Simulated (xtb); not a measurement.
Here is a job for xtb: a single point on ethylamine in a triplet state (two unpaired electrons), which is an excited state; the ground state is a singlet.
```
$ xtb mol.xyz --gfn 1 --chrg 0 --uhf 2 --json

# file mol.xyz
10

C      1.21347580    -0.33489211    -0.00053948
C     -0.01511352     0.57959694    -0.00065065
N     -1.29044637    -0.11469946     0.00111158
H      2.12582993     0.25587901    -0.00190763
H      1.21478843    -0.97056086     0.88382899
H      1.21344556    -0.97257980    -0.88345425
H      0.00625613     1.22117055    -0.88594093
H      0.00760037     1.22319154     0.88313798
H     -1.36186295    -0.71028181     0.82013011
H     -1.36310650    -0.71215141    -0.81643455
```

Question: Predict the total energy from xtb with GFN1-xTB.

Answer: -10.8999 Eh

Question: Give the Mulliken partial charges of this triplet in atom order at the level GFN1-xTB.

Answer: C1 -0.01, C2 0.13, N3 -0.12, H4 0.02, H5 -0.04, H6 -0.04, H7 -0.01, H8 -0.01, H9 0.05, H10 0.05
